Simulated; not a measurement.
Seven cases of atomisation energy with Al to Br (electronic energies, kcal/mol); geometries: B3LYP-D3(BJ)/def2-TZVP. The cases were drawn at random from those of this class that have a high level and all functionals, leaving out states under which another spin lies or may lie. Left out are anions, K, Ca, elements past Kr, ionisation of Li, Na and Mg, pi-pi* triplets of linear molecules and other triplets made from a closed-shell parent. Runs that doubt their state, and full CI more than 15 mEh from coupled cluster, are set aside; a case stays where another high level and all functionals remain. AFQMC serves as high level only in triple zeta or larger, with a steady walk, a bar under 0.8 kcal/mol and agreement with other high levels or trials where they ran; where none ran, an unstable determinant or (outside 3d species) a high T1 diagnostic also bars it, so strongly correlated cases are thinned. No case was kept or dropped by the size of a functional's miss. High levels with a bar over 0.5 kcal/mol are left out too, and the seventh case lies inside the range of the six. Affinities count positive where energy is released, gaps as the second state minus the first. r2SCAN is by the program in def2-TZVPD. High levels: P = CCSD(T)/CBS(cc-pV(Q+d)Z,cc-pV(5+d)Z) + [CCSDT(Q) - CCSD(T)]/cc-pV(T+d)Z + core + X2C; Q = CCSD(T)/CBS(cc-pV(T+d)Z,cc-pV(Q+d)Z) + [CCSDT(Q) - CCSD(T)]/cc-pV(D+d)Z + core + X2C; R = CCSD(T)/CBS(cc-pV(T+d)Z,cc-pV(Q+d)Z) + [CCSDT(Q) - CCSD(T)]/cc-pV(T+d)Z + core + X2C. Open shells are spin-unrestricted; no spin-orbit coupling. CBS(X,Y): correlation extrapolated as X^-3, Hartree-Fock from the larger set (Q,5: extrapolated as (X+1)exp(-9√X)). A bracket is a step between two methods taken in the basis named. The functionals are non-relativistic, so their misses hold any scalar relativity. '+ core + X2C': CCSD(T) terms for core correlation (cc-pwCVTZ, 1s frozen past Ne) and scalar relativity (cc-pVTZ-DK). Where a partner has so few electrons that a lower coupled-cluster level is exact, that level stands in.

```
case                                                     r2SCAN  level  high level
-------------------------------------------------------  ------  -----  ----------
BHSCl (SMILES S[B]Cl, doublet)                            291.7      Q       280.8
C2H6S (ethanethiol, SMILES SCC)                           768.5      Q       771.3
BPH3 (SMILES [BH]P, doublet)                              318.2      P       309.7
C3H8S (SMILES C(C)CS)                                    1063.5      Q      1067.0
C2H3ClF2 (2-chloro-1,1-difluoroethane, SMILES FC(F)CCl)   715.9      Q       715.3
CH2Cl (SMILES [CH2]Cl, doublet)                           293.9      P       289.1
BSiH4 (SMILES B[SiH2], doublet)                           411.4      R    withheld
```

Fit a straight line from r2SCAN to the high level over the first six rows by least squares, predict the seventh, and compare with the calculation.

Means: r2SCAN 575.28, high level 572.20. Sxx = 521149, Sxy = 529941, slope 1.0169, intercept -12.81 kcal/mol; residual standard deviation 2.7 kcal/mol. Seventh row: 1.0169·(411.4) -12.81 = 405.5 kcal/mol. The calculation gave 404.8 kcal/mol: the line differs from it by +0.7, r2SCAN itself by +6.6.
